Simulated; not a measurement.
# HOB, singlet: reading a ladder of total energies

Geometry: a point of a breathe scan, not a stationary point.

| atom | x (Å) | y (Å) | z (Å) |
| --- | --- | --- | --- |
| B | 0.0000 | 0.0000 | 1.7715 |
| O | 0.0000 | 0.0000 | -0.1620 |
| H | 0.0000 | 0.0000 | -1.6094 |

Basis 6-31G. Only valence electrons are correlated (noble-gas cores frozen), which leaves 10 electrons in 18 orbitals. Prefix R: restricted or restricted open-shell reference.

Full CI is exact within this basis and frozen core; it isn't the basis-set limit.

Runs differ by some tens of microhartree through their thresholds, so steps under 0.03 kcal/mol mean nothing.

```tsv
level	total energy (hartree)
RHF	-99.825997
RMP2	-100.024139
RCCSD	-100.047117
RCCSD(T)	-100.059964
RCCSDT	-100.060682
RCCSDT(Q)	-100.065680
RCCSDTQ	-100.063095
full CI	-100.062879
```

Question: What is the correlation energy at full CI, and what share of it do RMP2 and RCCSD recover?

Answer: E(corr) = -100.062879 − (-99.825997) = -0.236882 hartree = -6.446 eV. RMP2: -0.198142 / -0.236882 = 83.65 %. RCCSD: -0.221120 / -0.236882 = 93.35 %.

Question: By how many kcal/mol does RCCSD(T) miss full CI (1 hartree = 627.509 kcal/mol), and which steps make up the rest?

Answer: -100.059964 − (-100.062879) = 0.002915 hartree = 1.83 kcal/mol. Steps: RCCSDT − RCCSD(T) = -0.45, RCCSDT(Q) − RCCSDT = -3.14, RCCSDTQ − RCCSDT(Q) = 1.62, full CI − RCCSDTQ = 0.14 kcal/mol. Differences between like states or geometries often cancel part of this.

Time and hardware: 24 timed runs behind this (inputs of 3 atoms) took 0.18 s to 2.6 min of wall time each (median 0.8 s), on one thread of Arm Neoverse V1. For example: CCSD(T)/6-31G (2 runs), 0.3 to 2.3 s each; CCSDT(Q)/6-31G (2 runs), 0.81 to 6 s each; CCSDTQ/6-31G, 13 s. Launch command: `dft run in.yaml --threads 1 --pin off --events-out ev --progress --plain --max-ram 2393MiB`. This isn't a like-for-like benchmark. The hosts were shared with other jobs. The program was a development build.
